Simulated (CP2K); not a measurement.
**SiNH5 (SMILES [SiH3]N): levels of theory compared**

We compute a comparison of 3 runs (AM1, PM3, PM6) of SiNH5. 

The results are computed with CP2K 2026.2.

3 further runs of the same task are left out: 3 set aside as unsound or not needed.

## Step 1: The structure to begin with

SiNH5 has 7 atoms, charge 0, and is taken as a singlet. As SMILES, `[SiH3]N`. The N2–H6 distance was set to 1.813 Å, away from the relaxed value. At this shape a bond of the SMILES string is far longer than usual.

Bond lengths: Si1–N2 1.720 Å, Si1–H3 1.486 Å, Si1–H4 1.486 Å, Si1–H5 1.494 Å, N2–H7 1.007 Å. Angles: Si1–N2–H7 119.6°, N2–Si1–H3 107.9°, N2–Si1–H4 107.9°, N2–Si1–H5 116.0°, H3–Si1–H4 110.5°, H3–Si1–H5 107.3°, H4–Si1–H5 107.3°.

## Step 2: A single-point energy at AM1 (run 1)

File molecule.xyz:

```xyz
7

Si    -0.236860    -1.004374    -0.756922
N      0.787910    -0.363004     0.466708
H      0.157830    -2.418004    -0.987902
H     -1.637020    -0.928764    -0.265632
H     -0.191780    -0.308944    -2.078542
H      0.391580     1.238230     1.219480
H      1.785250    -0.485164     0.395358
```

File calc.inp:

```
&GLOBAL
 PROJECT calc
 RUN_TYPE ENERGY
 PRINT_LEVEL MEDIUM
&END

&FORCE_EVAL
 METHOD QS
 &DFT
  &QS
   METHOD AM1
   EPS_DEFAULT 1.0E-10
   &SE
    &COULOMB
     CUTOFF [angstrom] 50
     RC_RANGE [angstrom] 0
    &END
    &EXCHANGE
     CUTOFF [angstrom] 50
     RC_RANGE [angstrom] 0
    &END
   &END
  &END
  &POISSON
   PERIODIC NONE
   POISSON_SOLVER ANALYTIC
  &END
  &SCF
   SCF_GUESS ATOMIC
   EPS_SCF 1.0E-07
   MAX_SCF 50
   &OT
    MINIMIZER DIIS
    PRECONDITIONER FULL_SINGLE_INVERSE
   &END
   &OUTER_SCF
    EPS_SCF 1.0E-07
    MAX_SCF 10
   &END
  &END
  &PRINT
   &MOMENTS
    PERIODIC F
    REFERENCE COM
    MAX_MOMENT 1
   &END
   &MO_CUBES
    NLUMO 3
    NHOMO -1
    WRITE_CUBE F
   &END
   &HIRSHFELD OFF
   &END
  &END
 &END
 &SUBSYS
  &CELL
   ABC 19.4 19.7 19.3
   PERIODIC NONE
  &END
  &TOPOLOGY
   COORD_FILE_NAME molecule.xyz
   COORD_FILE_FORMAT XYZ
   &CENTER_COORDINATES
   &END
  &END
 &END
&END
```

Started as:

```sh
OMP_NUM_THREADS=1 cp2k.psmp -i calc.inp -o calc.out
```

What it wrote:

```text
CP2K| version string:                                       CP2K version 2026.2
[...]
 GLOBAL| Method name                                                        CP2K
[...]
 GLOBAL| Run type                                                         ENERGY
[...]
                             - Atoms:                                          7
[...]
                             - Spherical basis functions:                     13
[...]
 Number of electrons:                                                         14
[...]
     1 OT DIIS     0.80E-01    0.0     0.43186922       -10.7423254548 -1.07E+01
[...]
     5 OT DIIS     0.80E-01    0.0     0.00000007       -13.0551477697 -7.76E-13
  *** SCF run converged in     5 steps ***
  Core-core repulsion energy [eV]:                            481.15486762797713
  Core Hamiltonian energy [eV]:                              -546.31710527038717
  Two-electron integral energy [eV]:                         -580.17279924426362
  Electronic energy [eV]:                                    -836.40350489251898
  Total energy [eV]:                                         -355.24863726454186
  Atomic reference energy [eV]:                               359.28878017728579
  Heat of formation [kcal/mol]:                                93.16791626871643
[...]
 SE_DIPOLE| Moment [Debye]         -0.51334721      -1.62178639      -0.17090661
 SE_DIPOLE| Derivative [a.u.]       0.00000000       0.00000000       0.00000000
 *** WARNING in qs_scf_post_se.F:140 :: Printing of MO cube files not ***
 *** implemented for Semi-Empirical method.                           ***
 ENERGY| Total FORCE_EVAL ( QS ) energy [hartree]            -13.055147769669510
[...]
```

It took 1.7 s on 1 thread of Intel Xeon at 2.70GHz, shared host; peak memory 0.19 GiB.

## Step 3: The energy at PM3 (run 2)

File qs.inp:

```
&GLOBAL
    PROJECT_NAME qs
    RUN_TYPE ENERGY
    PRINT_LEVEL MEDIUM
&END GLOBAL

&FORCE_EVAL
    METHOD QS
    &DFT
        CHARGE 0
        MULTIPLICITY 1
        &QS
            METHOD PM3
            EPS_DEFAULT 1.0E-10
            &SE
                &COULOMB
                    CUTOFF [angstrom] 50
                    RC_RANGE [angstrom] 0
                &END COULOMB
                &EXCHANGE
                    CUTOFF [angstrom] 50
                    RC_RANGE [angstrom] 0
                &END EXCHANGE
            &END SE
        &END QS
        &POISSON
            PERIODIC NONE
            POISSON_SOLVER ANALYTIC
        &END POISSON
        &SCF
            SCF_GUESS ATOMIC
            EPS_SCF 1.0E-06
            MAX_SCF 80
            &DIAGONALIZATION
                ALGORITHM STANDARD
            &END DIAGONALIZATION
            &MIXING
                METHOD DIRECT_P_MIXING
                ALPHA 0.4
            &END MIXING
        &END SCF
        # extra output
        &PRINT
            &MOMENTS
                PERIODIC F
                REFERENCE COM
                MAX_MOMENT 1
            &END MOMENTS
            &MO ON
                ENERGIES T
                OCCUPATION_NUMBERS T
                NDIGITS 6
                &EACH
                    QS_SCF 0
                &END EACH
                ADD_LAST NUMERIC
            &END MO
            &HIRSHFELD OFF
            &END HIRSHFELD
        &END PRINT
    &END DFT
    &SUBSYS
        &CELL
            ABC [angstrom] 19.4 19.7 19.3
            PERIODIC NONE
        &END CELL
        &COORD
            Si    -0.236860    -1.004374    -0.756922
            N      0.787910    -0.363004     0.466708
            H      0.157830    -2.418004    -0.987902
            H     -1.637020    -0.928764    -0.265632
            H     -0.191780    -0.308944    -2.078542
            H      0.391580     1.238230     1.219480
            H      1.785250    -0.485164     0.395358
        &END COORD
        &TOPOLOGY
            &CENTER_COORDINATES
            &END CENTER_COORDINATES
        &END TOPOLOGY
    &END SUBSYS
&END FORCE_EVAL
```

Started as:

```sh
OMP_NUM_THREADS=1 cp2k.psmp qs.inp > qs.out
```

What it wrote:

```text
CP2K| version string:                                       CP2K version 2026.2
[...]
 GLOBAL| Method name                                                        CP2K
[...]
 GLOBAL| Run type                                                         ENERGY
[...]
                             - Atoms:                                          7
[...]
                             - Spherical basis functions:                     13
[...]
 Number of electrons:                                                         14
[...]
     1 P_Mix/Diag. 0.40E+00    0.0     0.90102019        -8.5153078061 -8.52E+00
[...]
    20 DIIS/Diag.  0.38E-06    0.0     0.00000077       -11.3173118114 -3.09E-12
  *** SCF run converged in    20 steps ***
  Core-core repulsion energy [eV]:                            433.01222696927016
  Core Hamiltonian energy [eV]:                              -451.16661895695307
  Two-electron integral energy [eV]:                         -579.61064787353166
  Electronic energy [eV]:                                    -740.97194289371885
  Total energy [eV]:                                         -307.95971592444874
  Atomic reference energy [eV]:                               311.66575467728575
  Heat of formation [kcal/mol]:                                85.46329069790943
[...]
 SE_DIPOLE| Moment [Debye]         -0.55966331      -0.54954003       0.51153946
 SE_DIPOLE| Derivative [a.u.]       0.00000000       0.00000000       0.00000000
 ENERGY| Total FORCE_EVAL ( QS ) energy [hartree]            -11.317311811403854
[...]
```

Wall time 1.2 s (1 thread of Intel Xeon at 2.70GHz, shared host); peak memory 0.19 GiB.

## Step 4: The energy at PM6 (run 3)

molecule.xyz is that of step 2.

File mol.inp:

```
&GLOBAL
   PROJECT_NAME mol
   RUN_TYPE ENERGY
   PRINT_LEVEL MEDIUM
&END GLOBAL
&FORCE_EVAL
   METHOD Quickstep
   &DFT
      ! Quickstep
      &QS
         METHOD PM6
         EPS_DEFAULT 1.0E-10
         &SE
            &COULOMB
               CUTOFF [angstrom] 50
               RC_RANGE [angstrom] 0
            &END COULOMB
            &EXCHANGE
               CUTOFF [angstrom] 50
               RC_RANGE [angstrom] 0
            &END EXCHANGE
         &END SE
      &END QS
      ! isolated system
      &POISSON
         PERIODIC NONE
         POISSON_SOLVER ANALYTIC
      &END POISSON
      &SCF
         SCF_GUESS ATOMIC
         EPS_SCF 1.0E-07
         MAX_SCF 50
         &OT
            MINIMIZER CG
            PRECONDITIONER FULL_ALL
         &END OT
         &OUTER_SCF
            EPS_SCF 1.0E-07
            MAX_SCF 10
         &END OUTER_SCF
      &END SCF
      ! extra output
      &PRINT
         &MOMENTS
            PERIODIC F
            REFERENCE COM
            MAX_MOMENT 1
         &END MOMENTS
         &MO_CUBES
            NLUMO 1
            NHOMO -1
            WRITE_CUBE F
         &END MO_CUBES
         &HIRSHFELD OFF
         &END HIRSHFELD
      &END PRINT
   &END DFT
   ! atoms, cell and kinds
   &SUBSYS
      ! box in angstrom
      &CELL
         ABC 11.4 11.7 11.3
         PERIODIC NONE
      &END CELL
      &TOPOLOGY
         COORD_FILE_NAME molecule.xyz
         COORD_FILE_FORMAT XYZ
         &CENTER_COORDINATES
         &END CENTER_COORDINATES
      &END TOPOLOGY
   &END SUBSYS
&END FORCE_EVAL
```

Started as:

```sh
OMP_NUM_THREADS=1 cp2k.psmp -i mol.inp > mol.out 2>&1
```

What it wrote:

```text
CP2K| version string:                                       CP2K version 2026.2
[...]
 GLOBAL| Method name                                                        CP2K
[...]
 GLOBAL| Run type                                                         ENERGY
[...]
                             - Atoms:                                          7
[...]
                             - Spherical basis functions:                     18
[...]
 Number of electrons:                                                         14
[...]
     1 OT CG       0.15E+00    0.0     0.32804521        -9.0193815491 -9.02E+00
[...]
     4 OT CG       0.41E+00    0.0     0.00000004       -11.6454840620 -1.05E-12
  *** SCF run converged in     4 steps ***
  Core-core repulsion energy [eV]:                            444.56026170872042
  Core Hamiltonian energy [eV]:                              -496.71475351236586
  Two-electron integral energy [eV]:                         -529.47049040790898
  Electronic energy [eV]:                                    -761.44999871632035
  Total energy [eV]:                                         -316.88973700759993
  Atomic reference energy [eV]:                               320.51166217728581
  Heat of formation [kcal/mol]:                                83.52358523665929
[...]
 SE_DIPOLE| Moment [Debye]         -1.04233917      -3.11569220      -1.23872223
 SE_DIPOLE| Derivative [a.u.]       0.00000000       0.00000000       0.00000000
 *** WARNING in qs_scf_post_se.F:140 :: Printing of MO cube files not ***
 *** implemented for Semi-Empirical method.                           ***
 ENERGY| Total FORCE_EVAL ( QS ) energy [hartree]            -11.645484062040772
[...]
```

It took 2.1 s on 1 thread of Intel Xeon at 2.70GHz, shared host; peak memory 0.19 GiB.

## Step 5: Overview of the runs

```
run  level  SCF convergence threshold  iteration cap  energy (Eh)  dipole moment (D)  heat of formation (kcal/mol)  wall time
  1    AM1                      1e-07             50   -13.055148               1.71                          93.2      1.7 s
  2    PM3                      1e-06             80   -11.317312               0.94                          85.5      1.2 s
  3    PM6                      1e-07             50   -11.645484               3.51                          83.5      2.1 s
```

## Step 6: Outcome

| quantity | value |
| --- | --- |
| run 3: total energy | -11.64548 Eh |
| run 3: dipole moment | 3.51 D |
| run 3: heat of formation | 83.5 kcal/mol |

The dipole moment (its size) runs from 0.94 D (PM3) to 3.51 D (PM6). In runs 1, 2, 3 a closed-shell determinant meets a far-stretched bond, which it describes badly. Force-field and semi-empirical energies have zeros of their own, so their totals don't compare. All runs together took 5.1 s, the longest 2.1 s.
